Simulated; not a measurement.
Program: an electronic-structure code.

Input:

```yaml
crystal:
  periodic: [false, false, false]
  atoms:
    - { symbol: C, position_ang: [-0.01089, 0.934022, -0.452174] }
    - { symbol: "N", position_ang: [0.731139, -0.256467, -0.133407] }
    - { symbol: C, position_ang: [0.216757, -1.198976, 0.496421] }
    - { symbol: F, position_ang: [-1.048213, -1.23121, 0.943468] }
    - { symbol: H, position_ang: [-0.008358, 1.072865, -1.545131] }
    - { symbol: H, position_ang: [-1.053759, 0.938084, -0.094867] }
    - { symbol: H, position_ang: [0.514344, 1.805016, -0.028742] }
    - { symbol: H, position_ang: [0.751181, -2.120535, 0.758531] }
basis:
  gaussian: { orbitals: def2-SVP }
hamiltonian:
  xc: pbe0
  dispersion: d4
neb:
  order_check: false
  images: 7
  f_tol: 0.05
  max_iterations: 8
  initial_path: idpp
  final_atoms:
    - { symbol: C, position_ang: [0.01665455, 0.93627099, -0.46262158] }
    - { symbol: "N", position_ang: [0.70491548, -0.2739783, -0.11767302] }
    - { symbol: C, position_ang: [0.09318397, -1.15286035, 0.51606731] }
    - { symbol: F, position_ang: [0.68278849, -2.28719238, 0.85838986] }
    - { symbol: H, position_ang: [0.03010624, 1.06719761, -1.55618296] }
    - { symbol: H, position_ang: [-1.03591427, 0.98177928, -0.1197331] }
    - { symbol: H, position_ang: [0.5558407, 1.79847561, -0.0394606] }
    - { symbol: H, position_ang: [5.04462584, 4.87310653, 6.86531311] }
```

Launched with:

```bash
$ dft run input.yaml --threads 1 --pin off --max-ram 2048MiB --backend cpu --events-out ev --progress --plain --runs-dir out
```

Problem. What happens when this is run, and what is wrong with the input?

Solution. One atom of the last end point was typed 6 Å (or 6 cell lengths) along each axis away from where it belongs. The program accepted the input, but its numbers aren't properties of this system. The run was cut off at its time limit.

```
NEB end point (image 0): max|allowed force component| = 1.376e-2 eV/Å (the criterion of neb.relax_end_points is 1.000e-2)
WARN: NEB end point (image 8): max|allowed force component| = 2.056e0 eV/Å (the criterion of neb.relax_end_points is 1.000e-2). That is over neb.f_tol: it is no minimum, so the barrier can be far off. Relax it first
NEB iter   1: max|band force component| = 2.363e0 eV/Å  barrier→ = 8.1255 eV  barrier← = 0.7297 eV  Δτ_max = 0.1952 Å  (405 SCF iters)
NEB iter   2: max|band force component| = 1.700e0 eV/Å  barrier→ = 7.8923 eV  barrier← = 0.4965 eV  Δτ_max = 0.1944 Å  (237 SCF iters)
NEB iter   3: max|band force component| = 1.420e0 eV/Å  barrier→ = 7.5162 eV  barrier← = 0.1204 eV  Δτ_max = 0.1954 Å  (232 SCF iters)
NEB iter   4: max|band force component| = 8.583e-1 eV/Å  barrier→ = 7.3958 eV  barrier← = 0.0000 eV  Δτ_max = 0.1950 Å  (225 SCF iters)
Error: SIGTERM received: run cancelled behind 305 evaluations of the mean field
```

The PBE0-D4/def2-SVP path search behind this (8 atoms in its input) was stopped at its time limit after 90 s of wall time on one thread of Intel Xeon at 2.7 GHz, with a peak memory of 0.18 GiB. The host was shared, so the time is rough. The program was a development build.
